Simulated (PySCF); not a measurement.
Gas-phase reaction: 2 C₃H₈O (1-propanol) + 3 AlH ⇌ 2 Al(CH₃)₂OH + AlH₃ + C₂H₂ (acetylene)

Computed with PySCF and rigid-rotor harmonic-oscillator thermochemistry at 1 bar. † marks an energy on the PBE0/def2-TZVP geometry and frequencies. MP2 freezes the core. All species are closed-shell singlets. B3LYP is the form with VWN-RPA correlation. Al(CH₃)₂OH, AlH₃: computed as isolated molecules; such fragments, hydroxides, amides, oligomers or adducts are transient or little studied in the gas. MP2 isn't extrapolated to the basis-set limit.

MP2/def2-SVP† gives ΔH°(298 K) = -599 kJ.

Task: What do PBE0/def2-QZVP†, BLYP/def2-TZVP†, B3LYP/def2-TZVP† give?

Result: PBE0/def2-QZVP†: -595 kJ; BLYP/def2-TZVP†: -613 kJ; B3LYP/def2-TZVP†: -610 kJ. For scale, ΔH°(298 K) is -599 kJ at this level, -605 kJ at ωB97M-V/def2-TZVP†, and runs from -673 to -495 kJ over the 18 levels computed.
